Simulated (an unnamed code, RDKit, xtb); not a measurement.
# Isomers of C3H6O2S, a sample narrowed down

Which of a sample of isomers of C3H6O2S is the most stable in the gas at 298.15 K, and what are its properties? The sample is small against all isomers, and the most stable one of this formula need not be in it.

Plan: many cheap relaxations first (GFN2-xTB), then density-functional screening, relaxation at B3LYP/def2-SVP, vibrations (at GFN2-xTB) and a final energy. The numbers are computed, not measured.

## 1. Possible bonding patterns

Isomers were taken from a list of plausible structures; this is a sample, not all of them. That gives 9 candidates.

```tsv
label	SMILES	spin
c036	O=[S@@]1CCCO1	singlet
c061	COC(=S)CO	singlet
c064	COC(=S)OC	singlet
c292	C=CC[SH](=O)=O	singlet
c615	OCC(=S)CO	singlet
c777	C[S@](=O)CC=O	singlet
c794	CSCOC=O	singlet
c842	C=C(C)[SH](=O)=O	singlet
c903	CSCC(=O)O	singlet
```

Candidates are built by distance geometry, with a force field where one applies, in up to four conformers (letters a to d).

## 2. First filter: tight binding

All 26 starts are relaxed the same way. One of them, c036a (taken from a list of plausible isomers, embedded by distance geometry and MMFF94), in full:

start.xyz

```xyz
12
c036a
C     -0.877442    -1.383807     1.130164
C     -0.021564    -0.202793     1.549891
C      0.955163    -0.016952     0.458092
O     -2.225480    -0.259985    -0.940989
O      0.241696    -0.226942    -0.769740
S     -1.017325    -1.147728    -0.670723
H     -0.312638    -2.306971     1.272995
H     -1.850393    -1.418932     1.583754
H     -0.703558     0.706258     1.604081
H      0.373724    -0.300720     2.568492
H      1.414545     0.942426     0.492843
H      1.733183    -0.816968     0.528268
```

Started as:

```
$ xtb start.xyz --gfn 2 --opt
```

What it wrote (excerpt; [...] marks lines left out):

```text
* xtb version 6.7.1
[...]
          :  # basis functions                  36          :
[...]
          :  # electrons                        36          :
[...]
          :  Hamiltonian                  GFN2-xTB          :
[...]
          :  net charge                          0          :
          :  unpaired electrons                  0          :
[...]
   *** convergence criteria satisfied after 12 iterations ***
[...]
   *** GEOMETRY OPTIMIZATION CONVERGED AFTER 16 ITERATIONS ***
[...]
   *** convergence criteria satisfied after 3 iterations ***
[...]
         ::                     SUMMARY                     ::
         :::::::::::::::::::::::::::::::::::::::::::::::::::::
         :: total energy             -20.861414043033 Eh    ::
         :: gradient norm              0.000563162078 Eh/a0 ::
         :: HOMO-LUMO gap              4.734221646246 eV    ::
         ::.................................................::
         :: SCC energy               -21.026481173635 Eh    ::
         :: -> isotropic ES            0.053452446576 Eh    ::
         :: -> anisotropic ES          0.001369138097 Eh    ::
         :: -> anisotropic XC          0.004695249017 Eh    ::
         :: -> dispersion             -0.008309116762 Eh    ::
         :: repulsion energy           0.165067130602 Eh    ::
         :: add. restraining           0.000000000000 Eh    ::
         :: total charge               0.000000000000 e     ::
         :::::::::::::::::::::::::::::::::::::::::::::::::::::
[...]
        18        2.0000           -0.3934195             -10.7055 (HOMO)
        19                         -0.2194401              -5.9713 (LUMO)
[...]
     #   Z          covCN         q      C6AA      α(0)
     1   6 C        3.806    -0.112    22.630     6.772
     2   6 C        3.906    -0.062    21.635     6.611
     3   6 C        3.815     0.088    19.120     6.223
     4   8 O        0.860    -0.495    23.669     6.523
     5   8 O        1.706    -0.383    20.497     6.113
     6  16 S        2.910     0.666   116.798    18.189
     7   1 H        0.925     0.045     2.383     2.414
     8   1 H        0.925     0.062     2.180     2.309
     9   1 H        0.924     0.060     2.199     2.319
    10   1 H        0.925     0.047     2.363     2.404
    11   1 H        0.924     0.050     2.319     2.382
    12   1 H        0.923     0.034     2.530     2.488
[...]
     #   Z sym  total        # sym  WBO       # sym  WBO       # sym  WBO
 ---------------------------------------------------------------------------
     1   6 C    3.993 --     2 C    1.017     7 H    0.978     8 H    0.974
                             6 S    0.919
     2   6 C    3.995 --     1 C    1.017     3 C    0.999     9 H    0.976
                            10 H    0.971
     3   6 C    3.946 --     2 C    0.999    12 H    0.970     5 O    0.968
                            11 H    0.967
     4   8 O    2.060 --     6 S    1.883
     5   8 O    2.160 --     6 S    1.048     3 C    0.968
     6  16 S    3.930 --     4 O    1.883     5 O    1.048     1 C    0.919
     7   1 H    0.998 --     1 C    0.978
     8   1 H    0.996 --     1 C    0.974
     9   1 H    0.996 --     2 C    0.976
    10   1 H    0.998 --     2 C    0.971
[...]
molecular dipole:
                 x           y           z       tot (Debye)
 q only:        0.666      -0.978       0.841
   full:        0.901      -0.760       1.165       4.214
molecular quadrupole (traceless):
[...]
          | TOTAL ENERGY              -20.861414043033 Eh   |
          | GRADIENT NORM               0.000563162078 Eh/α |
          | HOMO-LUMO GAP               4.734221646246 eV   |
           -------------------------------------------------
[...]
```

## 3. The minima found

26 of the 26 relaxations converged. 26 distinct structures remain, the lowest 22 here:

```tsv
label	start	SMILES after	spin	energy (kcal/mol)
c036a	drawn	O=[S@@]1CCCO1	singlet	0.0
c903b	drawn	CSCC(=O)O	singlet	1.4
c903c	drawn	CSCC(=O)O	singlet	2.7
c903a	drawn	CSCC(=O)O	singlet	3.1
c064b	drawn	COC(=S)OC	singlet	3.5
c064a	drawn	COC(=S)OC	singlet	4.2
c903d	drawn	CSCC(=O)O	singlet	4.5
c794a	drawn	CSCOC=O	singlet	10.0
c794b	drawn	CSCOC=O	singlet	13.9
c061c	drawn	COC(=S)CO	singlet	14.4
c061b	drawn	COC(=S)CO	singlet	15.8
c064c	drawn	COC(=S)OC	singlet	15.9
c061a	drawn	COC(=S)CO	singlet	20.8
c061d	drawn	COC(=S)CO	singlet	25.7
c615b	drawn	OCC(=S)CO	singlet	29.1
c615a	drawn	OCC(=S)CO	singlet	32.8
c777b	drawn	C[S@](=O)CC=O	singlet	33.4
c777d	drawn	C[S@](=O)CC=O	singlet	34.4
c777a	drawn	C[S@](=O)CC=O	singlet	35.3
c777c	drawn	C[S@](=O)CC=O	singlet	36.0
c842a	drawn	C=C(C)[SH](=O)=O	singlet	47.1
c842b	drawn	C=C(C)[SH](=O)=O	singlet	48.5
```

## 4. Second filter: single points

A choice of the minima (the low ones first, few conformers of a pattern, up to a cap) and the lowest that fell apart get a single point at r2SCAN-D4/def2-SVP on the tight-binding geometry, and one at HF/STO-3G for comparison. The lowest singlets are also tried as triplets at the same geometry (label ending in t). Within 30 kcal/mol but not screened, among others: c903a, c903d, c064c, c061a, c061d. The first, c036a:

input.yaml

```yaml
crystal:
  periodic: [false, false, false]
  atoms:
    - {symbol: C, position_ang: [-0.883187, -1.410308, 1.128203]}
    - {symbol: C, position_ang: [-0.088150, -0.190594, 1.545663]}
    - {symbol: C, position_ang: [0.971264, -0.041698, 0.455760]}
    - {symbol: O, position_ang: [-2.170590, -0.132719, -0.787231]}
    - {symbol: O, position_ang: [0.374972, -0.360437, -0.781097]}
    - {symbol: S, position_ang: [-1.111010, -1.112356, -0.701035]}
    - {symbol: H, position_ang: [-0.321345, -2.334513, 1.250308]}
    - {symbol: H, position_ang: [-1.856545, -1.485614, 1.602370]}
    - {symbol: H, position_ang: [-0.744019, 0.681870, 1.541029]}
    - {symbol: H, position_ang: [0.366831, -0.290260, 2.530622]}
    - {symbol: H, position_ang: [1.364805, 0.977363, 0.396362]}
    - {symbol: H, position_ang: [1.806885, -0.733849, 0.626175]}
basis:
  gaussian: {orbitals: def2-SVP}
total_charge: 0
magnetization: {spin_polarized: false, initial_magnetization: 0}
hamiltonian: {xc: {name: r2SCAN}, dispersion: d4}
scf: {lower_state_search: "off"}
```

Started as:

```
$ dft run input.yaml --threads 2 --pin off --max-ram 4350MiB --events-out events.jsonl --progress --plain --runs-dir runs
```

What it wrote (excerpt; [...] marks lines left out):

```text
Warning: RAYON_NUM_THREADS=2 ignored (pool sized by the plan → 2); use --threads N
Functional definition: r2SCAN
  name "r2SCAN"
[...]
1313 factors; their error is unknown
[...]
mean field -18123.10263234 eV, -666.0117374582 hartree, gradient 4.6e-6 eV, S^2 0.000000; 0 other end points of the search recorded, 0 dependent functions left out
reference -18123.10264092 eV, -666.0117377735 hartree; 28, 28 occupied and 90, 90 virtual orbitals, 1313 factors
Total energy: -18123.17524405 eV, -666.0144058894 hartree
Checks for a lower state left out: stability, starts, cluster_reference, orbital_swaps, neighbouring_geometries, increment
```

Wall time 2.7 s (2 threads of Intel Xeon Platinum 8259CL at 2.50GHz (Skylake/Cascade Lake), shared host); peak memory 0.17 GiB.

Relative energies in kcal/mol, each column from its lowest structure that stays in one piece:

```tsv
label	SMILES	spin	GFN2-xTB	HF/STO-3G	r2SCAN-D4/def2-SVP
c903b	CSCC(=O)O	singlet	1.4	0.9	0.0
c903c	CSCC(=O)O	singlet	2.7	0.0	0.8
c794a	CSCOC=O	singlet	10.0	3.3	14.0
c064b	COC(=S)OC	singlet	3.5	10.4	18.0
c794b	CSCOC=O	singlet	13.9	5.4	18.8
c064a	COC(=S)OC	singlet	4.2	10.9	21.6
c061c	COC(=S)CO	singlet	14.4	24.6	22.5
c061b	COC(=S)CO	singlet	15.8	26.8	25.4
c615b	OCC(=S)CO	singlet	29.1	43.2	35.2
c036a	O=[S@@]1CCCO1	singlet	0.0	101.2	46.6
c903bt	CSCC(=O)O	triplet	–	–	101.3
c794at	CSCOC=O	triplet	–	–	132.1
```

Measured from c903b, GFN2-xTB misplaces c036a by 48 kcal/mol against r2SCAN-D4/def2-SVP, so minima dropped on its energies alone could hide the lowest isomer.

## 5. Third filter: density-functional geometries

3 candidates are relaxed at B3LYP/def2-SVP (chosen among the lowest in one piece, one conformer a pattern). The first, c903b:

input.yaml

```yaml
crystal:
  periodic: [false, false, false]
  atoms:
    - {symbol: C, position_ang: [-1.178394, -1.052191, -1.067619]}
    - {symbol: C, position_ang: [-0.677224, 0.792367, 0.949934]}
    - {symbol: C, position_ang: [-2.083531, 0.698510, 1.465346]}
    - {symbol: O, position_ang: [-3.070236, 0.684410, 0.775737]}
    - {symbol: O, position_ang: [-2.121834, 0.571287, 2.793442]}
    - {symbol: S, position_ang: [-0.199833, -0.904927, 0.452008]}
    - {symbol: H, position_ang: [-1.108974, -2.087872, -1.384551]}
    - {symbol: H, position_ang: [-0.763530, -0.398097, -1.829822]}
    - {symbol: H, position_ang: [-2.211299, -0.791479, -0.854642]}
    - {symbol: H, position_ang: [-0.605512, 1.439770, 0.078348]}
    - {symbol: H, position_ang: [0.011284, 1.091141, 1.735628]}
    - {symbol: H, position_ang: [-3.033498, 0.440147, 3.099722]}
basis:
  gaussian: {orbitals: def2-SVP}
hamiltonian: {xc: {name: B3LYP}}
scf: {lower_state_search: off}
relax: {f_tol: 0.006}
```

Started as:

```
$ dft run input.yaml --threads 2 --pin off --max-ram 4350MiB --events-out events.jsonl --progress --plain --runs-dir runs
```

What it wrote:

```text
Warning: RAYON_NUM_THREADS=2 ignored (pool sized by the plan → 2); use --threads N
The last accepted step is kept in runs//last_step.txt (removed where the run ends without a failure and the disk answers)
Functional definition: B3LYP
  name "B3LYP"
  parameter a0 = 0.2
  parameter ax = 0.72
  parameter ac = 0.81
  exchange = (1 - a0 - ax)*slater_x + ax*b88_x + a0*exact_x
  correlation = (1 - ac)*vwn_rpa_c + ac*lyp_c
these checks for a lower state are left out or cut short: stability, starts, cluster_reference, orbital_swaps, neighbouring_geometries, increment
1281 factors; integrals over basis functions are off by at most 3.3e-4 eV
mean field evaluation 1: about -18120.8209 eV, gradient 6.8e1 eV
mean field evaluation 2: about -18111.6148 eV, gradient 9.5e1 eV
mean field evaluation 4: about -18130.1181 eV, gradient 5.5e0 eV
mean field evaluation 8: about -18130.2075 eV, gradient 1.1e-1 eV
mean field evaluation 16: about -18130.2075 eV, gradient 1.1e-5 eV
mean field -18130.20750046 eV, -666.2728365459 hartree, gradient 1.1e-6 eV, S^2 0.000000; 0 other end points of the search recorded, 0 dependent functions left out
the calculation of the forces begins
reference -18130.20773186 eV, -666.2728450495 hartree; 28, 28 occupied and 90, 90 virtual orbitals, 1281 factors
relax step   1: F+E_penalty+E_count = -18130.20750046 eV  Δ(F+E_penalty+E_count) = +0.000e0 eV  max|allowed force component| = 7.044e-1 eV/Å  Δτ_max = 0.0000 Å  (16 SCF iters, accepted)
these checks for a lower state are left out or cut short: stability, starts, cluster_reference, orbital_swaps, neighbouring_geometries, increment
1281 factors; integrals over basis functions are off by at most 3.3e-4 eV
mean field -18130.25953626 eV, -666.2747488262 hartree, gradient 1.7e-6 eV, S^2 0.000000; 0 other end points of the search recorded, 0 dependent functions left out
the calculation of the forces begins
reference -18130.25976985 eV, -666.2747574105 hartree; 28, 28 occupied and 90, 90 virtual orbitals, 1281 factors
relax step   2: F+E_penalty+E_count = -18130.25953626 eV  Δ(F+E_penalty+E_count) = -5.204e-2 eV  max|allowed force component| = 3.392e-1 eV/Å  Δτ_max = 0.0889 Å  (21 SCF iters, accepted)
these checks for a lower state are left out or cut short: stability, starts, cluster_reference, orbital_swaps, neighbouring_geometries, increment
1281 factors; integrals over basis functions are off by at most 3.4e-4 eV
mean field evaluation 32: about -18130.2641 eV, gradient 2.3e-6 eV
mean field -18130.26413376 eV, -666.2749177813 hartree, gradient 2.5e-6 eV, S^2 0.000000; 0 other end points of the search recorded, 0 dependent functions left out
the calculation of the forces begins
reference -18130.26436831 eV, -666.2749264006 hartree; 28, 28 occupied and 90, 90 virtual orbitals, 1281 factors
relax step   3: F+E_penalty+E_count = -18130.26413376 eV  Δ(F+E_penalty+E_count) = -4.598e-3 eV  max|allowed force component| = 3.095e-1 eV/Å  Δτ_max = 0.0555 Å  (20 SCF iters, accepted)
[... 5 lines left out ...]
relax step   4: F+E_penalty+E_count = -18130.26745739 eV  Δ(F+E_penalty+E_count) = -3.324e-3 eV  max|allowed force component| = 7.714e-2 eV/Å  Δτ_max = 0.0171 Å  (21 SCF iters, accepted)
[... 5 lines left out ...]
relax step   5: F+E_penalty+E_count = -18130.26807555 eV  Δ(F+E_penalty+E_count) = -6.182e-4 eV  max|allowed force component| = 4.494e-2 eV/Å  Δτ_max = 0.0172 Å  (22 SCF iters, accepted)
[... 5 lines left out ...]
relax step   6: F+E_penalty+E_count = -18130.26846835 eV  Δ(F+E_penalty+E_count) = -3.928e-4 eV  max|allowed force component| = 1.191e-2 eV/Å  Δτ_max = 0.0111 Å  (15 SCF iters, accepted)
these checks for a lower state are left out or cut short: stability, starts, cluster_reference, orbital_swaps, neighbouring_geometries, increment
1281 factors; integrals over basis functions are off by at most 3.3e-4 eV
mean field -18130.26851303 eV, -666.2750787164 hartree, gradient 1.4e-6 eV, S^2 0.000000; 0 other end points of the search recorded, 0 dependent functions left out
the calculation of the forces begins
reference -18130.26874750 eV, -666.2750873332 hartree; 28, 28 occupied and 90, 90 virtual orbitals, 1281 factors
relax step   7: F+E_penalty+E_count = -18130.26851303 eV  Δ(F+E_penalty+E_count) = -4.468e-5 eV  max|allowed force component| = 5.192e-3 eV/Å  Δτ_max = 0.0066 Å  (14 SCF iters, accepted)
Total energy: -18130.26874750 eV, -666.2750873332 hartree
Atom 0 at    -1.161009    -1.080187    -1.100542 Å, force    -0.001767    -0.002698    -0.004615 eV/Å
Atom 1 at    -0.681137     0.753600     0.969882 Å, force     0.001264     0.001115     0.001588 eV/Å
Atom 2 at    -2.093244     0.721895     1.506349 Å, force     0.005192     0.000451     0.002930 eV/Å
Atom 3 at    -3.089608     0.762660     0.824140 Å, force    -0.003966    -0.001595    -0.000981 eV/Å
Atom 4 at    -2.130138     0.600704     2.846265 Å, force    -0.000186     0.002191    -0.000569 eV/Å
Atom 5 at    -0.161414    -0.917857     0.415080 Å, force    -0.000302    -0.000875     0.000826 eV/Å
Atom 6 at    -1.001628    -2.104833    -1.466384 Å, force     0.000416     0.001480    -0.000202 eV/Å
Atom 7 at    -0.831424    -0.367847    -1.872641 Å, force    -0.000059     0.000159     0.001115 eV/Å
Atom 8 at    -2.228333    -0.929404    -0.886886 Å, force     0.000933    -0.000059     0.000041 eV/Å
Atom 9 at    -0.626331     1.460870     0.129473 Å, force    -0.000148    -0.000190     0.000632 eV/Å
Atom 10 at     0.030158     1.048403     1.752736 Å, force    -0.000364     0.000156    -0.000465 eV/Å
Atom 11 at    -3.068472     0.535061     3.096058 Å, force    -0.001014    -0.000136    -0.000300 eV/Å
Dipole moment:     0.028032     0.086352     0.049878 e Å
Checks for a lower state left out: stability, starts, cluster_reference, orbital_swaps, neighbouring_geometries, increment
```

Run time: 23 s. Hardware: 2 threads of Intel Xeon Platinum 8259CL at 2.50GHz (Skylake/Cascade Lake), shared host; peak memory 0.26 GiB.

Energy change by step (eV): 0.0000, -0.0520, -0.0566, -0.0600, -0.0606, -0.0610, -0.0610.

After the run. Bond lengths: C2–C3 1.511 Å, C3–O4 1.208 Å, C3–O5 1.346 Å, C1–S6 1.823 Å, C2–S6 1.836 Å, C1–H7 1.100 Å, C1–H8 1.101 Å, C1–H9 1.099 Å, C2–H10 1.100 Å, C2–H11 1.098 Å, O5–H12 0.973 Å. Some angles: C2–C3–O4 124.7°, C2–C3–O5 112.4°, O4–C3–O5 122.9°, C3–C2–S6 110.7°, C1–S6–C2 100.2°, C3–C2–H10 109.4°, C3–C2–H11 111.0°, S6–C2–H10 109.9°, S6–C2–H11 106.0°, C3–O5–H12 106.7°.

## 6. After refinement

```tsv
label	spin	r2SCAN-D4/def2-SVP (kcal/mol)	B3LYP/def2-SVP, relaxed (kcal/mol)	time
c903b	singlet	0.0	0.0	23 s
c794a	singlet	14.0	12.4	62 s
c064b	singlet	18.0	17.6	21 s
```

c903b: Bond lengths: C2–C3 1.511 Å, C3–O4 1.208 Å, C3–O5 1.346 Å, C1–S6 1.823 Å, C2–S6 1.836 Å, C1–H7 1.100 Å, C1–H8 1.101 Å, C1–H9 1.099 Å, C2–H10 1.100 Å, C2–H11 1.098 Å, O5–H12 0.973 Å. Some angles: C2–C3–O4 124.7°, C2–C3–O5 112.4°, O4–C3–O5 122.9°, C3–C2–S6 110.7°, C1–S6–C2 100.2°, C3–C2–H10 109.4°, C3–C2–H11 111.0°, S6–C2–H10 109.9°, S6–C2–H11 106.0°, C3–O5–H12 106.7°.

c794a: Bond lengths: C2–O4 1.433 Å, C3–O4 1.346 Å, C3–O5 1.198 Å, C1–S6 1.824 Å, C2–S6 1.812 Å, C1–H7 1.101 Å, C1–H8 1.099 Å, C1–H9 1.099 Å, C2–H10 1.099 Å, C2–H11 1.099 Å, C3–H12 1.111 Å. Some angles: C2–O4–C3 117.5°, O4–C2–S6 113.5°, O4–C3–O5 126.1°, C1–S6–C2 99.7°, O4–C2–H10 105.6°, O4–C2–H11 110.2°, S6–C2–H10 110.5°, S6–C2–H11 106.4°, O4–C3–H12 108.7°, O5–C3–H12 125.2°.

c064b: Bond lengths: C1–O4 1.424 Å, C2–O4 1.327 Å, C2–O5 1.327 Å, C3–O5 1.424 Å, C2–S6 1.654 Å, C1–H7 1.097 Å, C1–H8 1.101 Å, C1–H9 1.101 Å, C3–H10 1.097 Å, C3–H11 1.101 Å, C3–H12 1.101 Å. Some angles: C1–O4–C2 119.3°, O4–C2–O5 107.2°, O4–C2–S6 126.4°, O5–C2–S6 126.4°, C2–O5–C3 119.3°, O4–C1–H7 105.6°, O4–C1–H8 110.8°, O4–C1–H9 110.8°, O5–C3–H10 105.6°, O5–C3–H11 110.8°.

## 7. Harmonic analysis of the finalists

The lowest few in one piece go on as finalists. In this search the thermal terms come from GFN2-xTB at its own nearest minimum. The first, c903b:

start.xyz

```xyz
12
c903b
C     -1.161009    -1.080187    -1.100542
C     -0.681137     0.753600     0.969882
C     -2.093244     0.721895     1.506349
O     -3.089608     0.762660     0.824140
O     -2.130138     0.600704     2.846265
S     -0.161414    -0.917857     0.415080
H     -1.001628    -2.104833    -1.466384
H     -0.831424    -0.367847    -1.872641
H     -2.228333    -0.929404    -0.886886
H     -0.626331     1.460870     0.129473
H      0.030158     1.048403     1.752736
H     -3.068472     0.535061     3.096058
```

Started as:

```
$ xtb start.xyz --gfn 2 --ohess tight
```

What it wrote (excerpt; [...] marks lines left out):

```text
* xtb version 6.7.1
[...]
          :  # basis functions                  36          :
[...]
          :  # electrons                        36          :
[...]
          :  Hamiltonian                  GFN2-xTB          :
[...]
          :  net charge                          0          :
          :  unpaired electrons                  0          :
[...]
   *** convergence criteria satisfied after 11 iterations ***
[...]
   *** GEOMETRY OPTIMIZATION CONVERGED AFTER 13 ITERATIONS ***
[...]
   *** convergence criteria satisfied after 3 iterations ***
[...]
         ::                     SUMMARY                     ::
         :::::::::::::::::::::::::::::::::::::::::::::::::::::
         :: total energy             -20.859231375170 Eh    ::
         :: gradient norm              0.000073569466 Eh/a0 ::
         :: HOMO-LUMO gap              3.043234645724 eV    ::
         ::.................................................::
         :: SCC energy               -21.043012392078 Eh    ::
         :: -> isotropic ES            0.050211519465 Eh    ::
         :: -> anisotropic ES          0.000635141138 Eh    ::
         :: -> anisotropic XC          0.005841720992 Eh    ::
         :: -> dispersion             -0.007538277192 Eh    ::
         :: repulsion energy           0.183781016909 Eh    ::
         :: add. restraining           0.000000000000 Eh    ::
         :: total charge              -0.000000000000 e     ::
         :::::::::::::::::::::::::::::::::::::::::::::::::::::
[...]
        18        2.0000           -0.3681856             -10.0188 (HOMO)
        19                         -0.2563488              -6.9756 (LUMO)
[...]
molecular dipole:
                 x           y           z       tot (Debye)
 q only:        0.191       0.110       0.108
   full:       -0.123       0.362       0.059       0.983
molecular quadrupole (traceless):
[...]
          | TOTAL ENERGY              -20.859231375170 Eh   |
          | TOTAL ENTHALPY            -20.762571079844 Eh   |
          | TOTAL FREE ENERGY         -20.802969964114 Eh   |
          | GRADIENT NORM               0.000073464493 Eh/α |
[...]
```

## 8. Zero-point energy and free-energy terms

As xtb prints them, at 298.15 K, with its own treatment of low modes:

```tsv
label	SMILES	spin	lowest mode (cm⁻¹)	zero-point (kcal/mol)	G − E (kcal/mol)
c903b	CSCC(=O)O	singlet	65	55.4	35.3
c794a	CSCOC=O	singlet	34	55.0	34.7
c064b	COC(=S)OC	singlet	119	55.9	36.4
```

(Part 1 of 2 ends here.)
